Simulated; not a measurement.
## Molecular dynamics of C₂H₂N₂

input.yaml

```yaml
crystal:
  periodic: [false, false, false]
  atoms:
    - { symbol: C, position_ang: [-0.382578, 0.840813, -0.194953] }
    - { symbol: "N", position_ang: [-0.538345, -0.422143, -0.189834] }
    - { symbol: C, position_ang: [0.43138, -1.244031, 0.211518] }
    - { symbol: "N", position_ang: [1.205153, -2.048436, 0.53924] }
    - { symbol: H, position_ang: [0.544523, 1.344993, 0.124401] }
    - { symbol: H, position_ang: [-1.218033, 1.464805, -0.536572] }
basis:
  gaussian: { orbitals: def2-SVP }
hamiltonian:
  xc: pbe0
  dispersion: d4
md:
  timestep: 0.5
  n_steps: 250
  ensemble: nvt_nose_hoover
  temperature: 100.0
  initial_velocities: maxwell_boltzmann
  seed: 734263
  nose_hoover: { tau: 50.0, chain_length: 5 }
scf:
  lower_state_search: "off"
```

Launched with:

```bash
$ dft run input.yaml --threads 1 --pin off --max-ram 2048MiB --backend cpu --events-out ev --progress --plain --runs-dir out
```

It starts from a relaxed structure.

Output, in part (one step line in 9, the closing report, with atoms numbered from 0):

```
md step     0: t =     0.00 fs  T =   100.0 K  F+E_penalty+E_count = -5074.95260362 eV  E_kin = 0.051704 eV  conserved = -5074.90089962 eV  (14 SCF iters)
md step     9: t =     4.50 fs  T =    44.6 K  F+E_penalty+E_count = -5074.92363459 eV  E_kin = 0.023076 eV  conserved = -5074.90060655 eV  (16 SCF iters)
md step    18: t =     9.00 fs  T =    46.8 K  F+E_penalty+E_count = -5074.92451077 eV  E_kin = 0.024207 eV  conserved = -5074.90065494 eV  (21 SCF iters)
md step    27: t =    13.50 fs  T =    61.2 K  F+E_penalty+E_count = -5074.93166134 eV  E_kin = 0.031653 eV  conserved = -5074.90072815 eV  (21 SCF iters)
md step    36: t =    18.00 fs  T =    27.9 K  F+E_penalty+E_count = -5074.91342427 eV  E_kin = 0.014404 eV  conserved = -5074.90046092 eV  (15 SCF iters)
md step    45: t =    22.50 fs  T =    63.6 K  F+E_penalty+E_count = -5074.93100012 eV  E_kin = 0.032906 eV  conserved = -5074.90071952 eV  (21 SCF iters)
md step    54: t =    27.00 fs  T =    61.4 K  F+E_penalty+E_count = -5074.92898635 eV  E_kin = 0.031759 eV  conserved = -5074.90076175 eV  (21 SCF iters)
md step    63: t =    31.50 fs  T =    21.1 K  F+E_penalty+E_count = -5074.90651841 eV  E_kin = 0.010913 eV  conserved = -5074.90053479 eV  (16 SCF iters)
md step    72: t =    36.00 fs  T =    71.5 K  F+E_penalty+E_count = -5074.93131538 eV  E_kin = 0.036956 eV  conserved = -5074.90083171 eV  (21 SCF iters)
md step    81: t =    40.50 fs  T =    57.1 K  F+E_penalty+E_count = -5074.92208332 eV  E_kin = 0.029549 eV  conserved = -5074.90064493 eV  (21 SCF iters)
md step    90: t =    45.00 fs  T =    42.5 K  F+E_penalty+E_count = -5074.91105316 eV  E_kin = 0.021975 eV  conserved = -5074.90044995 eV  (21 SCF iters)
md step    99: t =    49.50 fs  T =    87.8 K  F+E_penalty+E_count = -5074.93167377 eV  E_kin = 0.045370 eV  conserved = -5074.90074804 eV  (21 SCF iters)
md step   108: t =    54.00 fs  T =    41.3 K  F+E_penalty+E_count = -5074.90469828 eV  E_kin = 0.021371 eV  conserved = -5074.90044032 eV  (15 SCF iters)
md step   117: t =    58.50 fs  T =    62.3 K  F+E_penalty+E_count = -5074.91109748 eV  E_kin = 0.032231 eV  conserved = -5074.90045778 eV  (21 SCF iters)
md step   126: t =    63.00 fs  T =   123.5 K  F+E_penalty+E_count = -5074.93920483 eV  E_kin = 0.063837 eV  conserved = -5074.90076301 eV  (21 SCF iters)
md step   135: t =    67.50 fs  T =    69.4 K  F+E_penalty+E_count = -5074.90614528 eV  E_kin = 0.035861 eV  conserved = -5074.90038513 eV  (21 SCF iters)
md step   144: t =    72.00 fs  T =    85.4 K  F+E_penalty+E_count = -5074.91015318 eV  E_kin = 0.044164 eV  conserved = -5074.90053862 eV  (20 SCF iters)
md step   153: t =    76.50 fs  T =   112.9 K  F+E_penalty+E_count = -5074.92203944 eV  E_kin = 0.058396 eV  conserved = -5074.90066441 eV  (21 SCF iters)
md step   162: t =    81.00 fs  T =    56.2 K  F+E_penalty+E_count = -5074.88892333 eV  E_kin = 0.029066 eV  conserved = -5074.90021100 eV  (21 SCF iters)
md step   171: t =    85.50 fs  T =   131.7 K  F+E_penalty+E_count = -5074.92540694 eV  E_kin = 0.068103 eV  conserved = -5074.90060141 eV  (21 SCF iters)
md step   180: t =    90.00 fs  T =    88.8 K  F+E_penalty+E_count = -5074.90127845 eV  E_kin = 0.045925 eV  conserved = -5074.90038620 eV  (19 SCF iters)
md step   189: t =    94.50 fs  T =    32.9 K  F+E_penalty+E_count = -5074.87048327 eV  E_kin = 0.017029 eV  conserved = -5074.90014560 eV  (21 SCF iters)
md step   198: t =    99.00 fs  T =   111.0 K  F+E_penalty+E_count = -5074.91034649 eV  E_kin = 0.057390 eV  conserved = -5074.90070352 eV  (21 SCF iters)
md step   207: t =   103.50 fs  T =    79.5 K  F+E_penalty+E_count = -5074.89285437 eV  E_kin = 0.041095 eV  conserved = -5074.90040750 eV  (21 SCF iters)
md step   216: t =   108.00 fs  T =    88.1 K  F+E_penalty+E_count = -5074.89591698 eV  E_kin = 0.045569 eV  conserved = -5074.90042784 eV  (21 SCF iters)
md step   225: t =   112.50 fs  T =   139.4 K  F+E_penalty+E_count = -5074.92186254 eV  E_kin = 0.072081 eV  conserved = -5074.90079003 eV  (21 SCF iters)
md step   234: t =   117.00 fs  T =    31.1 K  F+E_penalty+E_count = -5074.86439065 eV  E_kin = 0.016060 eV  conserved = -5074.90010719 eV  (16 SCF iters)
md step   243: t =   121.50 fs  T =   103.6 K  F+E_penalty+E_count = -5074.90099037 eV  E_kin = 0.053543 eV  conserved = -5074.90040670 eV  (21 SCF iters)
md step   250: t =   125.00 fs  T =   109.3 K  F+E_penalty+E_count = -5074.90326951 eV  E_kin = 0.056520 eV  conserved = -5074.90041344 eV  (19 SCF iters)
Total energy: -5074.90328793 eV, -186.4992559384 hartree
Atom 0 at    -0.399551     0.853636    -0.213704 Å, force    -0.384326     0.016519     0.072835 eV/Å
Atom 1 at    -0.516415    -0.414829    -0.167518 Å, force     0.014126     0.141098    -0.297016 eV/Å
Atom 2 at     0.445727    -1.254010     0.221591 Å, force    -1.879917     2.252619    -0.612123 eV/Å
Atom 3 at     1.192906    -2.062038     0.528134 Å, force     1.792306    -1.939205     0.719881 eV/Å
Atom 4 at     0.483862     1.416954     0.140530 Å, force     0.009962    -0.123558    -0.127967 eV/Å
Atom 5 at    -1.260645     1.446338    -0.605082 Å, force     0.447849    -0.347474     0.244391 eV/Å
Dipole moment:    -0.267003     0.866293    -0.139478 e Å
```

The run went to its last step. The conserved energy stayed within 0.14 meV per atom of its start (net change 0.081 meV per atom), so the integration is sound. The mean temperature of the second half is 10 % below the set value. A run of 0.12 ps of so small a system gives no equilibrium averages.

The same pairs are bonded in the first frame and the last. Pairs count as bonded within 1.25 times the sum of covalent radii (0.12 Å more for H–H).

Last frame:

```xyz
6
Properties=species:S:1:pos:R:3
C -0.400 0.854 -0.214
N -0.516 -0.415 -0.168
C 0.446 -1.254 0.222
N 1.193 -2.062 0.528
H 0.484 1.417 0.141
H -1.261 1.446 -0.605
```

Time of the run: 7.1 min on 1 thread of Intel(R) Xeon(R) Processor @ 2.70GHz, with other jobs on the host, peak memory 0.12 GiB.
